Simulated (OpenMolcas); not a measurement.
**AlH2S (SMILES [AlH][SH]): UHF/STO-3G**

We compute a single-point energy of AlH2S. 

The results are computed with OpenMolcas 26.06.

**1. Starting point**

The species is AlH2S (4 atoms), typed as a doublet with charge 0. As SMILES, `[AlH][SH]`. The start is not the relaxed shape. At this shape the atoms don't form one bonded unit as the SMILES string has it.

Bond lengths: Al1–S2 2.218 Å, Al1–H3 1.573 Å. Angles: S2–Al1–H3 118.4°.

**2. A single-point energy at UHF/STO-3G**

test.inp reads:

```
&GATEWAY
  BasLib
  $CurrDir
  Coord
  4
  angstrom
  Al       1.667165      -1.931602       0.366079
  S        2.575805       0.083988       0.544109
  H        0.865905      -2.501302       1.593819
  H       -0.168730       1.607180      -0.544510
  Basis
  STO-3G
  Group
  NoSym

&SEWARD

&SCF
  UHF
  Spin
  2
  Thresholds
  1e-10 1e-07 1e-07 1e-05
  PrOrbitals
  1 1
```

The basis set STO-3G is read from a file made from the Basis Set Exchange's data (not shown).

Command:

```bash
export MOLCAS_MEM=1860
pymolcas test.inp > test.log
```

What it wrote:

```text
--- Start Module: gateway ---

                                              &GATEWAY

                       available to each process: 1.9 GB of memory, 1 thread

 Basis Set     1 Label: AL.STO-3G
 Basis set is read from library:.
 basistype.tbl is not found

 Basis Set     2 Label: S.STO-3G
 Basis set is read from library:.
 basistype.tbl is not found

 Basis Set     3 Label: H.STO-3G
 Basis set is read from library:.
 basistype.tbl is not found

++    Symmetry information:
      ---------------------

                    Character Table for C1

                             E
                    a        1  x, y, xy, Rz, z, xz, Ry, yz, Rx, I
--

++    Basis set information:
      ----------------------

      Basis set label: AL.STO-3G.........

      Electronic valence basis set:
      ------------------
      Associated Effective Charge  13.000000 au
      Associated Actual Charge     13.000000 au
      Nuclear Model: Point charge

      Shell  nPrim  nBasis  Cartesian Spherical Contaminant
         s       9       3        X
         p       6       2        X

      Basis set label: S.STO-3G.........

      Electronic valence basis set:
      ------------------
      Associated Effective Charge  16.000000 au
      Associated Actual Charge     16.000000 au
      Nuclear Model: Point charge

      Shell  nPrim  nBasis  Cartesian Spherical Contaminant
         s       9       3        X
         p       6       2        X

      Basis set label: H.STO-3G.........

      Electronic valence basis set:
      ------------------
      Associated Effective Charge   1.000000 au
      Associated Actual Charge      1.000000 au
      Nuclear Model: Point charge

      Shell  nPrim  nBasis  Cartesian Spherical Contaminant
         s       3       1        X
--

++    Molecular structure info:
      -------------------------

[... 82 lines left out ...]
      Nuclear repulsion energy =   60.92648102
[... 42 lines left out ...]
++ Convergence information
                               UHF SCF        iterations: Energy and convergence statistics
[... 51 lines left out ...]
       Convergence after  47 Iterations
[... 3 lines left out ...]
 *                                             SCF/KS-DFT Program, Final results                                             *
 *                                                       Final Results                                                       *
[... 65 lines left out ...]
      Total electronic charge=   31.000000

      Total            charge=   -0.000000
--

++    Molecular orbitals:
      -------------------

      Title: Natural orbitals

      Molecular orbitals for symmetry species 1: a

          Orbital            1         2         3         4         5         6         7         8         9        10
          Energy          -90.5675  -57.7342   -8.4984   -6.1289   -6.1283   -6.1222   -4.6787   -2.9027   -2.5964   -2.8972
          Occ. No.          2.0000    2.0000    2.0000    2.0000    2.0000    2.0000    2.0000    2.0000    2.0000    2.0000

          Orbital           11        12        13        14        15        16        17        18        19        20
          Energy           -0.6424   -0.5172   -0.3732   -0.4145   -0.0079   -0.0204   -0.0051    0.5201    0.6625    0.3428
          Occ. No.          2.0000    2.0000    1.9988    1.9955    1.0045    1.0000    0.9955    0.0045    0.0012    0.0000

--

++    Molecular properties:
      ---------------------

      Charge (e):
                      =   -0.0000
      Dipole Moment (debye):
      Origin of the operator (angstrom)=    2.1001   -0.8256    0.4647
                   X= -3.3753E-01               Y= -1.9776E+00               Z= -1.4185E+00           Total=  2.4570E+00
      Quadrupole Moment (debye*angstrom):
      Origin of the operator (angstrom)=    2.1001   -0.8256    0.4647
                  XX= -2.2165E+01              XY= -2.5966E+00              XZ=  1.5662E+00              YY= -2.3538E+01
                  YZ=  2.0517E+00              ZZ= -2.1754E+01
      In traceless form (debye*angstrom)
                  XX=  4.8094E-01              XY= -3.8949E+00              XZ=  2.3493E+00              YY= -1.5787E+00
                  YZ=  3.0775E+00              ZZ=  1.0978E+00
--

--- Stop Module: scf /rc=_RC_ALL_IS_WELL_ ---
--- Module scf spent 1 second ---

.##################.
.# Happy landing! #.
.##################.

    Timing: Wall=2.29 User=1.75 System=0.53
```

Run time: 2.5 s. Hardware: 1 thread of Arm Neoverse V1, shared host; peak memory 0.37 GiB.

**3. What came out**

At UHF/STO-3G:

```
                          quantity          value
                      total energy  -633.17220 Eh
                     dipole moment         2.46 D
HOMO energy (highest over α and β)       -4.37 eV
 LUMO energy (lowest over α and β)        6.58 eV
                              ⟨S²⟩          1.761
```

In words: ⟨S²⟩ is 1.76 where a pure doublet has 0.75: the reference is spin-contaminated. The run may have ended on a state above the lowest. Mulliken charges run from -0.30 on H3 to +0.56 on Al1; they depend strongly on the basis.
